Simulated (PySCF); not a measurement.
Screening by computed properties: pick the candidate that meets the target.

Each SMILES stands for a single optimised conformer of the isolated species (atoms past krypton carry core potentials, spin–orbit coupling is left out); the electronic structure was computed with PySCF and density fitting.

Dipoles, sizes and rotational constants follow the conformer. The torsions of the flexible species, by atom-mapped SMILES:
- `[CH2:1]=[CH:2][CH2:3][Si@H:4]([SiH3:5])[O:6][SiH3:7]`: C1–C2–C3–Si4 97°, C2–C3–Si4–Si5 60°, C3–Si4–O6–Si7 75°
- `[CH2:1]=[CH:2][CH2:3][AlH2-:4][S+:5]([CH3:6])[CH3:7]`: C1–C2–C3–Al4 -111°, C2–C3–Al4–S5 30°, C3–Al4–S5–C6 68°
- `[CH3:1][C@H:2]([Cl:3])[CH2:4][CH2:5][Cl:6]`: C1–C2–C4–C5 -176°, C2–C4–C5–Cl6 63°
- `[CH2:1]=[CH:2]/[CH:3]=[CH:4]\[c:5]1[cH:6][c:7]([F:8])[cH:9][s:10]1`: C1–C2–C3–C4 180°, C3–C4–C5–C6 -179°
- `[CH2:1]=[CH:2]/[CH:3]=[CH:4]\[C:5]([F:6])=[C:7]([F:8])[F:9]`: C1–C2–C3–C4 180°, C3–C4–C5–F6 -1°
- `[CH3:1][O:2][P:3](=[O:4])([O:5][CH3:6])[O:7][CH3:8]`: C1–O2–P3–O4 -43°, O2–P3–O5–C6 82°, O2–P3–O7–C8 -171°
- `[CH3:1][CH2:2][N:3]=[C:4]([CH3:5])[CH3:6]`: C1–C2–N3–C4 180°

(1) Wanted: lowest triplet excitation (Tamm–Dancoff) between 3 eV and 4.1 eV (TDA CAM-B3LYP/def2-SVPD) and HOMO energy above -8.8 eV (CAM-B3LYP/def2-SVPD), at PBE0-D3(BJ)/def2-SVP geometries. Which candidate meets both?
A. `C=C[CH2][AlH2-][S+](C)C`
B. `F[P](F)(F)->[Ag][Cl]`
C. `C=C/C=C\c1cc(F)cs1`
D. `C[C@H](Cl)CCCl`
E. `F[SiH]` [singlet]
F. `C=CC[Si@H]([SiH3])O[SiH3]`

(2) Wanted: dipole moment below 1 D (CAM-B3LYP/def2-SVPD) and lowest singlet excitation above 5.5 eV (TDDFT CAM-B3LYP/def2-SVPD), at PBE0-D3(BJ)/def2-SVP geometries. Which candidate meets both?
A. `C=C[CH2][AlH2-][S+](C)C`
B. `F[P](F)(F)->[Ag][Cl]`
C. `F[SiH]` [singlet]
D. `[Si@@H](CC=C)([SiH3])O[SiH3]`
E. `C[C@H](Cl)CCCl`
F. `COP(=O)(OC)OC`
G. `C(=C)/C=C\C(F)=C(F)F`

(3) Wanted: HOMO–LUMO gap below 8 eV (CAM-B3LYP/def2-SVPD) and electronic spatial extent ⟨r²⟩ about the centre of nuclear charge below 1300 bohr² (CAM-B3LYP/def2-SVPD), at PBE0-D3(BJ)/def2-SVP geometries. Which candidate meets both?
A. `C[S+]([AlH2-][CH2]C=C)C`
B. `C[C@H](Cl)CCCl`
C. `C(/c1scc(c1)F)=C/C=C`
D. `C(/C(=C(F)F)F)=C/C=C`
E. `F[SiH]` [singlet]
F. `CCN=C(C)C`
G. `O([SiH3])[Si@H](CC=C)[SiH3]`

(4) Wanted: smallest rotational constant below 0.7 GHz (PBE0-D3(BJ)/def2-SVP) and vertical ionisation energy below 9.4 eV (ΔSCF CAM-B3LYP/def2-SVPD), at PBE0-D3(BJ)/def2-SVP geometries. Which candidate meets both?
A. `C=C/C=C\c1cc(F)cs1`
B. `F[P](F)(F)->[Ag][Cl]`
C. `C=C[CH2][AlH2-][S+](C)C`
D. `C[C@H](Cl)CCCl`
E. `C=CC[Si@H]([SiH3])O[SiH3]`
F. `F[SiH]` [singlet]

Results:

(1) A. Computed values:
```csv
species,lowest triplet excitation (Tamm–Dancoff),HOMO energy
F[SiH] [singlet],1.61 eV,-8.37 eV
C=C/C=C\c1cc(F)cs1,2.34 eV,-7.31 eV
C=C[CH2][AlH2-][S+](C)C,4.07 eV,-7.56 eV
C=CC[Si@H]([SiH3])O[SiH3],4.19 eV,-8.47 eV
F[P](F)(F)->[Ag][Cl],5.00 eV,-9.09 eV
C[C@H](Cl)CCCl,6.66 eV,-9.82 eV
```

(2) D. Computed values:
| species | dipole moment | lowest singlet excitation |
| --- | --- | --- |
| [Si@@H](CC=C)([SiH3])O[SiH3] | 0.85 D | 6.32 eV |
| COP(=O)(OC)OC | 1.07 D | 8.11 eV |
| F[SiH] [singlet] | 1.22 D | 2.92 eV |
| C(=C)/C=C\C(F)=C(F)F | 1.55 D | 4.88 eV |
| C[C@H](Cl)CCCl | 2.45 D | 7.34 eV |
| C=C[CH2][AlH2-][S+](C)C | 3.91 D | 5.87 eV |
| F[P](F)(F)->[Ag][Cl] | 5.70 D | 5.16 eV |

(3) E. Computed values:
```
                    species  HOMO–LUMO gap  electronic spatial extent ⟨r²⟩ about the centre of nuclear charge
       C(/c1scc(c1)F)=C/C=C        6.40 eV                                                         2116 bohr²
           F[SiH] [singlet]        6.77 eV                                                          106 bohr²
       C(/C(=C(F)F)F)=C/C=C        6.95 eV                                                         1574 bohr²
    C[S+]([AlH2-][CH2]C=C)C        8.36 eV                                                         1407 bohr²
O([SiH3])[Si@H](CC=C)[SiH3]        9.17 eV                                                         1615 bohr²
                  CCN=C(C)C        9.55 eV                                                          802 bohr²
             C[C@H](Cl)CCCl       11.06 eV                                                         1113 bohr²
```

(4) A. Computed values:
```
                  species  smallest rotational constant  vertical ionisation energy
       C=C/C=C\c1cc(F)cs1                     0.493 GHz                     7.88 eV
     F[P](F)(F)->[Ag][Cl]                     0.626 GHz                    10.16 eV
C=CC[Si@H]([SiH3])O[SiH3]                     0.825 GHz                     9.11 eV
  C=C[CH2][AlH2-][S+](C)C                     0.912 GHz                     8.21 eV
           C[C@H](Cl)CCCl                     1.065 GHz                    10.71 eV
         F[SiH] [singlet]                    15.167 GHz                     9.74 eV
```

Wall-clock times with 3 to 20 atoms in the input: PBE0-D3(BJ)/def2-SVP geometry optimisation (6 runs), 1.8 s to 10 min each; TDDFT CAM-B3LYP/def2-SVPD (9 runs), 3.7 s to 4.1 min each. They ran on one thread (processor not recorded). This isn't a like-for-like benchmark.
